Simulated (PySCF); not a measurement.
Magnetic shielding above rings: a mixed set.

Definitions: NICS(0) = −σiso at the ring centroid; NICS(1) = −σiso and NICS(1)zz = −σzz at ±1 Å along the ring normal z. Level: GIAO PBE0/pcSseg-1 (PySCF, non-relativistic, gas phase) on the GFN2-xTB geometries, one conformer each. Atom numbers follow the mapped SMILES.

Task: Order these rings by mean NICS(1)zz, lowest (most negative) first (ppm).
A. ring C2–C3–C4 in `[O-:1][C@@H:2]1[CH2:3][C@@H:4]1[O:5][C:6]([F:7])([F:8])[F:9]` (charge -1)
B. ring C2–C3–C6 in `[CH3:1][C@@H:2]1[C:3]([C:4]#[N:5])=[C:6]1[CH:7]1[CH2:8][CH2:9]1`
C. ring C1–C2–N3–N4–C5–N6 in `[cH:1]1[cH:2][n:3][n:4][cH:5][n:6]1`
D. ring C2–C3–C4–C5–C6–C7 in `[O-:1][c:2]1[cH:3][cH:4][cH:5][cH:6][c:7]1[CH:8]([F:9])[F:10]` (charge -1)
E. ring C2–C3–C4–C8 in `[CH2:1]=[C:2]1[CH2:3][C@H:4]([CH2:5][C:6]#[N:7])[C:8]1=[CH2:9]`
F. ring C6–C7–C8–C9 in `[CH3:1]/[N:2]=[CH:3]\[C:4]1=[CH:5][C@@H:6]2[CH:7]=[CH:8][C@H:9]12`
G. ring C1–N2–C3–N4–C5–N6 in `[cH:1]1[n:2][cH:3][n:4][cH:5][n:6]1`

Result: C (-28.0), G (-26.6), D (-15.8), B (-13.7), A (-12.6), F (-2.0), E (1.9).

```tsv
SMILES	ring	NICS(0)	NICS(1)	NICS(1)zz	HOMA	rms pucker (Å)	ring atoms with four or more neighbours
c1cnncn1	6-membered ring with 3 N; formal bonds all aromatic	-3.7	-11.1	-28.0	0.98	0.00	0
c1ncncn1	6-membered ring with 3 N; formal bonds all aromatic	-4.5	-10.5	-26.6	0.99	0.00	0
[O-]c1ccccc1C(F)F	6-membered carbocycle; formal bonds all aromatic	-4.4	-7.1	-15.8	0.77	0.00	0
C[C@@H]1C(C#N)=C1C1CC1	3-membered carbocycle; formal bonds 1 double, 2 single	-32.5	-7.1	-13.7	–	0.00	1
[O-][C@@H]1C[C@@H]1OC(F)(F)F	3-membered carbocycle; formal bonds all single	-27.1	-6.3	-12.6	–	0.00	3
C/N=C\C1=C[C@@H]2C=C[C@H]12	4-membered carbocycle; formal bonds 1 double, 3 single	-0.8	-2.1	-2.0	–	0.00	2
C=C1C[C@H](CC#N)C1=C	4-membered carbocycle; formal bonds all single	3.9	-1.4	1.9	–	0.01	2
```

NICS(0) gives another order. The isotropic NICS(1) ties some rings at the printed digit and otherwise keeps the order. HOMA uses Krygowski's 1993 parameters; it is left out where a ring has a four-coordinate atom, a triple bond, no multiple bond or a kind of bond without parameters. NICS(1) and NICS(1)zz are means over the two faces.

Run times: 7 timed runs behind this (PBE0/pcSseg-1 NMR shielding; inputs of 9 to 18 atoms) needed 7.3 s to 1.9 min of wall time each (median 29 s), on one thread of various AMD EPYC and Arm Neoverse processors (where recorded). Some hosts were shared with other jobs.
